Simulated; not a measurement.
## Nudged elastic band run: BH6N2

Input file:

```yaml
crystal:
  periodic: [false, false, false]
  atoms:
    - { symbol: B, position_ang: [0.024234, -0.102332, -0.261761] }
    - { symbol: H, position_ang: [0.043865, -0.505985, 0.878277] }
    - { symbol: "N", position_ang: [1.262573, 0.079836, -0.936535] }
    - { symbol: H, position_ang: [2.150446, -0.117962, -0.487774] }
    - { symbol: H, position_ang: [1.358887, 0.414351, -1.892487] }
    - { symbol: "N", position_ang: [-1.236029, 0.169393, -0.861645] }
    - { symbol: H, position_ang: [-2.107488, 0.031963, -0.361104] }
    - { symbol: H, position_ang: [-1.365233, 0.510039, -1.811499] }
    - { symbol: H, position_ang: [-0.131255, -0.479304, 3.864527] }
magnetization:
  spin_polarized: true
  initial_magnetization: 1
basis:
  gaussian: { orbitals: "6-31G*" }
hamiltonian:
  xc: pbe
neb:
  order_check: false
  images: 8
  f_tol: 0.03
  max_iterations: 60
  climbing: false
  final_atoms:
    - { symbol: B, position_ang: [0.00831713, 0.01185373, -0.38590529] }
    - { symbol: H, position_ang: [-0.01007945, -0.50068909, 2.31222453] }
    - { symbol: "N", position_ang: [1.27159069, 0.10117448, -1.00735419] }
    - { symbol: H, position_ang: [2.13571383, -0.04934373, -0.49704158] }
    - { symbol: H, position_ang: [1.42056036, 0.32780738, -1.99462708] }
    - { symbol: "N", position_ang: [-1.26227577, 0.19901638, -0.96948753] }
    - { symbol: H, position_ang: [-2.11980671, 0.11454434, -0.4334873] }
    - { symbol: H, position_ang: [-1.42283272, 0.43721668, -1.95221373] }
    - { symbol: H, position_ang: [-0.02118736, -0.64158118, 3.05789118] }
  initial_path:
    images:
      - { positions_ang: [[0.024234, -0.102332, -0.261761], [0.043865, -0.505985, 0.878277], [1.262573, 0.079836, -0.936535], [2.150446, -0.117962, -0.487774], [1.358887, 0.414351, -1.892487], [-1.236029, 0.169393, -0.861645], [-2.107488, 0.031963, -0.361104], [-1.365233, 0.510039, -1.811499], [-0.131255, -0.479304, 3.864527]] }
      - { positions_ang: [[0.01918196, -0.08132725, -0.20362575], [0.03676043, -0.40730857, 1.00283596], [1.27929193, 0.05998803, -0.9029576], [2.06837483, -0.29791068, -0.61830572], [1.45877725, 0.5239683, -1.70143215], [-1.26046636, 0.14333324, -0.83988658], [-2.0909253, -0.14221563, -0.4342678], [-1.41309066, 0.59604757, -1.71101319], [-0.09790408, -0.39457601, 3.53865184]] }
      - { positions_ang: [[0.01412993, -0.06032249, -0.1454905], [0.02965585, -0.30863215, 1.12739492], [1.29601086, 0.04014006, -0.86938021], [1.98630366, -0.47785937, -0.74883744], [1.5586675, 0.63358561, -1.5103773], [-1.28490373, 0.11727349, -0.81812817], [-2.0743626, -0.31639426, -0.5074316], [-1.46094832, 0.68205614, -1.61052739], [-0.06455316, -0.30984803, 3.21277668]] }
      - { positions_ang: [[0.00907789, -0.03931774, -0.08735525], [0.02255128, -0.20995572, 1.25195388], [1.31272979, 0.02029209, -0.83580281], [1.90423249, -0.65780805, -0.87936916], [1.65855775, 0.74320291, -1.31932245], [-1.30934109, 0.09121373, -0.79636975], [-2.0577999, -0.49057289, -0.58059539], [-1.50880598, 0.7680647, -1.51004158], [-0.03120224, -0.22512004, 2.88690152]] }
      - { positions_ang: [[0.00402585, -0.01831298, -0.02922001], [0.01544671, -0.11127929, 1.37651284], [1.32944872, 0.00044412, -0.80222541], [1.82216132, -0.83775673, -1.00990088], [1.758448, 0.85282021, -1.1282676], [-1.33377845, 0.06515398, -0.77461134], [-2.0412372, -0.66475152, -0.65375919], [-1.55666364, 0.85407327, -1.40955577], [0.00214869, -0.14039205, 2.56102636]] }
      - { positions_ang: [[0.00225731, -0.00562568, -0.04301382], [0.00945288, -0.11069086, 1.53584034], [1.33045069, 0.00281506, -0.81009421], [1.82052441, -0.83013248, -1.01093061], [1.7653006, 0.84320426, -1.1396165], [-1.33669476, 0.06844546, -0.78659384], [-2.04260594, -0.65557582, -0.66180178], [-1.56306361, 0.8459819, -1.42519074], [0.01437842, -0.15842285, 2.47140016]] }
      - { positions_ang: [[0.00377227, -0.00125582, -0.12873668], [0.0045698, -0.20819041, 1.72993639], [1.31573569, 0.02740492, -0.85940921], [1.89932176, -0.63493529, -0.88245835], [1.67911554, 0.71435504, -1.35336914], [-1.31809001, 0.10108819, -0.83231726], [-2.06190613, -0.46304578, -0.60472316], [-1.52800589, 0.74379059, -1.55694649], [0.00548698, -0.27921243, 2.61802291]] }
      - { positions_ang: [[0.00528722, 0.00311403, -0.21445955], [-0.00031328, -0.30568997, 1.92403244], [1.30102069, 0.05199477, -0.9087242], [1.97811912, -0.43973811, -0.7539861], [1.59293048, 0.58550582, -1.56712179], [-1.29948527, 0.13373092, -0.87804068], [-2.08120632, -0.27051574, -0.54764454], [-1.49294817, 0.64159929, -1.68870224], [-0.00340447, -0.40000202, 2.76464567]] }
      - { positions_ang: [[0.00680217, 0.00748388, -0.30018242], [-0.00519636, -0.40318953, 2.11812848], [1.28630569, 0.07658463, -0.9580392], [2.05691648, -0.24454092, -0.62551384], [1.50674542, 0.4566566, -1.78087443], [-1.28088052, 0.16637365, -0.92376411], [-2.10050651, -0.0779857, -0.49056592], [-1.45789044, 0.53940798, -1.82045798], [-0.01229592, -0.5207916, 2.91126842]] }
      - { positions_ang: [[0.00831713, 0.01185373, -0.38590529], [-0.01007945, -0.50068909, 2.31222453], [1.27159069, 0.10117448, -1.00735419], [2.13571383, -0.04934373, -0.49704158], [1.42056036, 0.32780738, -1.99462708], [-1.26227577, 0.19901638, -0.96948753], [-2.11980671, 0.11454434, -0.4334873], [-1.42283272, 0.43721668, -1.95221373], [-0.02118736, -0.64158118, 3.05789118]] }
```

Run as:

```bash
$ dft run input.yaml --threads 1 --pin off --max-ram 2048MiB --backend cpu --events-out ev --progress --plain --runs-dir out
```

Output, in part (warnings, iteration lines, the closing report on the highest movable image, with atoms numbered from 0):

```
NEB end point (image 0): max|allowed force component| = 9.089e-3 eV/Å (the criterion of neb.relax_end_points is 1.000e-2)
NEB end point (image 9): max|allowed force component| = 2.894e-2 eV/Å (the criterion of neb.relax_end_points is 1.000e-2)
NEB iter   1: max|band force component| = 1.260e1 eV/Å  barrier→ = 2.3958 eV  barrier← = 2.2518 eV  Δτ_max = 0.1985 Å  (309 SCF iters)
NEB iter   2: max|band force component| = 2.331e0 eV/Å  barrier→ = 1.5767 eV  barrier← = 1.4327 eV  Δτ_max = 0.1996 Å  (263 SCF iters)
NEB iter   3: max|band force component| = 1.466e0 eV/Å  barrier→ = 1.0064 eV  barrier← = 0.8625 eV  Δτ_max = 0.1956 Å  (258 SCF iters)
NEB iter   4: max|band force component| = 6.022e-1 eV/Å  barrier→ = 0.7197 eV  barrier← = 0.5757 eV  Δτ_max = 0.1978 Å  (238 SCF iters)
NEB iter   5: max|band force component| = 8.227e-1 eV/Å  barrier→ = 0.5049 eV  barrier← = 0.3609 eV  Δτ_max = 0.0995 Å  (244 SCF iters)
NEB iter   6: max|band force component| = 4.822e-1 eV/Å  barrier→ = 0.4014 eV  barrier← = 0.2574 eV  Δτ_max = 0.0869 Å  (246 SCF iters)
NEB iter   7: max|band force component| = 6.842e-1 eV/Å  barrier→ = 0.3296 eV  barrier← = 0.1857 eV  Δτ_max = 0.0438 Å  (238 SCF iters)
NEB iter   8: max|band force component| = 3.235e-1 eV/Å  barrier→ = 0.3173 eV  barrier← = 0.1734 eV  Δτ_max = 0.0877 Å  (230 SCF iters)
NEB iter   9: max|band force component| = 2.916e-1 eV/Å  barrier→ = 0.3201 eV  barrier← = 0.1762 eV  Δτ_max = 0.0881 Å  (239 SCF iters)
NEB iter  10: max|band force component| = 3.104e-1 eV/Å  barrier→ = 0.3071 eV  barrier← = 0.1631 eV  Δτ_max = 0.0443 Å  (235 SCF iters)
NEB iter  11: max|band force component| = 2.248e-1 eV/Å  barrier→ = 0.2815 eV  barrier← = 0.1375 eV  Δτ_max = 0.0443 Å  (225 SCF iters)
NEB iter  12: max|band force component| = 2.217e-1 eV/Å  barrier→ = 0.2574 eV  barrier← = 0.1134 eV  Δτ_max = 0.0440 Å  (230 SCF iters)
NEB iter  13: max|band force component| = 1.949e-1 eV/Å  barrier→ = 0.2480 eV  barrier← = 0.1040 eV  Δτ_max = 0.0444 Å  (233 SCF iters)
NEB iter  14: max|band force component| = 5.621e-1 eV/Å  barrier→ = 0.2528 eV  barrier← = 0.1089 eV  Δτ_max = 0.0220 Å  (227 SCF iters)
NEB iter  15: max|band force component| = 1.834e-1 eV/Å  barrier→ = 0.2533 eV  barrier← = 0.1093 eV  Δτ_max = 0.0441 Å  (239 SCF iters)
NEB iter  16: max|band force component| = 1.405e-1 eV/Å  barrier→ = 0.2477 eV  barrier← = 0.1037 eV  Δτ_max = 0.0444 Å  (228 SCF iters)
NEB iter  17: max|band force component| = 1.645e-1 eV/Å  barrier→ = 0.2646 eV  barrier← = 0.1206 eV  Δτ_max = 0.0224 Å  (230 SCF iters)
NEB iter  18: max|band force component| = 1.204e-1 eV/Å  barrier→ = 0.2603 eV  barrier← = 0.1163 eV  Δτ_max = 0.0447 Å  (234 SCF iters)
NEB iter  19: max|band force component| = 2.383e-1 eV/Å  barrier→ = 0.2612 eV  barrier← = 0.1172 eV  Δτ_max = 0.0221 Å  (229 SCF iters)
NEB iter  20: max|band force component| = 6.030e-2 eV/Å  barrier→ = 0.2646 eV  barrier← = 0.1207 eV  Δτ_max = 0.0439 Å  (225 SCF iters)
NEB iter  21: max|band force component| = 9.265e-2 eV/Å  barrier→ = 0.2638 eV  barrier← = 0.1199 eV  Δτ_max = 0.0221 Å  (229 SCF iters)
NEB iter  22: max|band force component| = 4.257e-2 eV/Å  barrier→ = 0.2619 eV  barrier← = 0.1179 eV  Δτ_max = 0.0435 Å  (241 SCF iters)
NEB iter  23: max|band force component| = 5.251e-2 eV/Å  barrier→ = 0.2551 eV  barrier← = 0.1111 eV  Δτ_max = 0.0220 Å  (238 SCF iters)
NEB iter  24: max|band force component| = 3.425e-1 eV/Å  barrier→ = 0.2509 eV  barrier← = 0.1069 eV  Δτ_max = 0.0111 Å  (225 SCF iters)
NEB iter  25: max|band force component| = 2.925e-2 eV/Å  barrier→ = 0.2521 eV  barrier← = 0.1081 eV  Δτ_max = 0.0000 Å  (436 SCF iters)
Total energy: -3747.93602368 eV, -137.7341084279 hartree
Atom 0 at     0.005262    -0.031610    -0.105917 Å, force    -0.003397    -0.038950     0.167502 eV/Å
Atom 1 at    -0.001220    -0.398549     1.294100 Å, force     0.009315     0.125501    -0.500764 eV/Å
Atom 2 at     1.258928     0.071716    -0.758782 Å, force    -0.007986    -0.026378     0.097417 eV/Å
Atom 3 at     2.133742    -0.116509    -0.280221 Å, force     0.002331    -0.005523     0.042515 eV/Å
Atom 4 at     1.392134     0.327614    -1.739141 Å, force    -0.077731    -0.021138     0.081683 eV/Å
Atom 5 at    -1.252907     0.204182    -0.713668 Å, force     0.011580    -0.022244     0.101053 eV/Å
Atom 6 at    -2.122035     0.118828    -0.196886 Å, force    -0.010493    -0.004461     0.032310 eV/Å
Atom 7 at    -1.395349     0.482954    -1.686274 Å, force     0.073324    -0.030445     0.075211 eV/Å
Atom 8 at    -0.018555    -0.658628     2.316786 Å, force     0.003056     0.023637    -0.096927 eV/Å
Dipole moment:     0.001537     0.144582    -0.542869 e Å
```

The run converged. No image climbed, so the highest image needn't sit at the top of the path.

Final band (atoms are numbered from 1 in the order of the input):

```tsv
image	path coordinate (Å)	energy (kJ/mol)	B1–H2 (Å)	H2–H9 (Å)
0	0.00	0.0	1.21	2.99
1	0.37	0.1	1.21	2.67
2	0.73	0.7	1.21	2.34
3	1.10	2.9	1.21	1.96
4	1.46	7.8	1.23	1.57
5	1.83	24.3	1.45	1.06
6	2.19	23.6	1.87	0.81
7	2.55	17.8	2.18	0.78
8	2.92	14.7	2.47	0.76
9	3.28	13.9	2.75	0.76
```

Run time: 5.9 min on 1 thread of Arm Neoverse V2 (shared host), peak memory 0.13 GiB.
